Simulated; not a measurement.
Two isomers of C3H6O2: A = `OC1COC1`, B = `COC(C)=O`.

Program: an electronic-structure code. Geometries: PBE0-D4/def2-TZVP. ΔE: electronic, gas phase. CBS: MP2 limit from def2 TZ/QZ plus the TZ coupled-cluster correction, frozen cores. Functionals use def2-TZVPP. Each species was taken in one conformer, which may not be the lowest.

A:

Z-matrix (Å, degrees):
```
C
C 1 1.525
O 1 1.398 2 113.9
C 1 1.535 2 84.2 3 -118.9
H 1 1.095 2 113.0 3 128.7
O 2 1.435 1 91.4 3 129.8
H 2 1.093 1 118.0 3 -113.9
H 2 1.096 1 111.9 3 15.2
H 3 0.960 1 109.2 2 172.4
H 4 1.097 1 112.2 2 103.5
H 4 1.094 1 118.1 2 -126.7
```

B:

Z-matrix (Å, degrees):
```
C
O 1 1.423
H 1 1.088 2 105.9
H 1 1.091 2 110.7 3 119.7
H 1 1.091 2 110.7 3 -119.7
C 2 1.341 1 115.2 3 180.0
O 6 1.201 2 123.3 1 -0.0
C 6 1.498 2 111.1 1 180.0
H 8 1.087 6 109.5 2 179.6
H 8 1.092 6 109.9 2 -59.4
H 8 1.092 6 109.9 2 58.5
```

**Question.** Which isomer does CCSD(T)/CBS put lower? Give the gap. (Estimate.)

**Answer.** The program gave: B, by 163.0 kJ/mol.

**Question.** Give E(B) − E(A) in kJ/mol with r2SCAN-D4, ωB97M-V, MP2/def2-TZVPP, CCSD(T)/def2-TZVPP, PBE-D4, PBE0-D4, B2PLYP. (Best estimate.)

**Answer.** The program gave: r2SCAN-D4 -179.9, ωB97M-V -165.4, MP2/def2-TZVPP -167.8, CCSD(T)/def2-TZVPP -166.0, PBE-D4 -168.6, PBE0-D4 -161.0, B2PLYP -179.4. None reverses the order clearly.

Largest T1 diagnostic: 0.014.

In def2-TZVPP, CCSD(T) changes the Hartree–Fock value by +20.6 kJ/mol (the triples alone add −2.3 kJ/mol) and MP2 changes it by +18.8 kJ/mol. From PBE to PBE0 (25 % exact exchange), in def2-TZVPP and without D4, E(B) − E(A) moves by +7.9 kJ/mol.

Wall-clock times of runs on species here (11 atoms): PBE-D4/def2-TZVPP single point (2 runs), 1.2 to 2.2 s each; PBE0-D4/def2-TZVPP single point (2 runs), 1.3 to 2.4 s each; wB97M-V/def2-TZVPP single point (2 runs), 4.3 to 9.5 s each; B97M-V/def2-TZVPP single point, 7.5 s; CCSD(T)/def2-TZVPP single point (2 runs), 52 s to 2.6 min each; PBE0-D4/def2-TZVP vibrational analysis, 2.2 min. They ran on 4 threads of Arm Neoverse V1 or Intel Xeon Platinum 8581C. The hosts were shared, and the program was a development build.
